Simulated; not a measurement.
Molecule: C4H6, net charge 0, singlet state. 
Coordinates optimised at B3LYP-D3(BJ)/def2-TZVP:
```xyz
10

C     -0.0068     1.1349     0.3090
C      0.0062    -1.1329     0.3165
C      0.7428     0.0032    -0.3166
C     -0.7422    -0.0053    -0.3179
H     -0.0083     1.2368     1.3937
H     -0.0117     2.0774    -0.2278
H      0.0058    -1.2276     1.4018
H      0.0121    -2.0789    -0.2142
H      1.4255     0.0044    -1.1486
H     -1.4234    -0.0119    -1.1511
```
Charge 0, spin multiplicity 1.

Basis-set convergence of Hartree-Fock and CCSD correlation energies (hartree) with the program. Correlated levels leave the core frozen unless marked. No spin-orbit coupling. No relativistic terms.

```csv
basis,functions,E(HF),"E(corr, CCSD)"
cc-pVDZ,-,-154.88351,-0.58795
cc-pVTZ,204,[?],[?]
```

### Question
Fill in the missing entries.

### Answer

- cc-pVTZ, E(HF): -154.92502
- cc-pVTZ, E(corr, CCSD): -0.69609
